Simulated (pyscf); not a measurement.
Thermochemistry of product channels of `[O]=[Hf]([F])[F]` + `[ClH]` on the singlet surface, in kJ/mol, from ωB97M-D3(BJ)/def2-TZVP energies (ideal gas, 1 atm, RRHO with modes under 100 cm⁻¹ raised to 100, one conformer, R ln 2 for rigid chiral ones). Structures and frequencies: ωB97X-D3(BJ)/def2-SVP in PySCF.

```json
[
 {"products": "`[OH][Hf][F]` [singlet] + `[F][Cl]`", "ΔE": "+488.6", "ΔH(298 K)": "+495.5", "ΔG(900 K)": "+488.4", "ΔG(1200 K)": "+486.4"},
 {"products": "`[O]=[HfH][F]` + `[F][Cl]`", "ΔE": "[?]", "ΔH(298 K)": "+488.4", "ΔG(900 K)": "+479.2", "ΔG(1200 K)": "+476.2"},
 {"products": "`[OH][Hf]([F])([F])[Cl]`", "ΔE": "[?]", "ΔH(298 K)": "-383.6", "ΔG(900 K)": "-265.9", "ΔG(1200 K)": "-229.4"}
]
```

Question: Complete the blanks.

Answer: 
- `[O]=[HfH][F]` + `[F][Cl]`, ΔE: +494.1
- `[OH][Hf]([F])([F])[Cl]`, ΔE: -394.1

These are energies of the channels, which say nothing of barriers. Elements past Kr carry the def2 core potentials, without spin-orbit coupling.
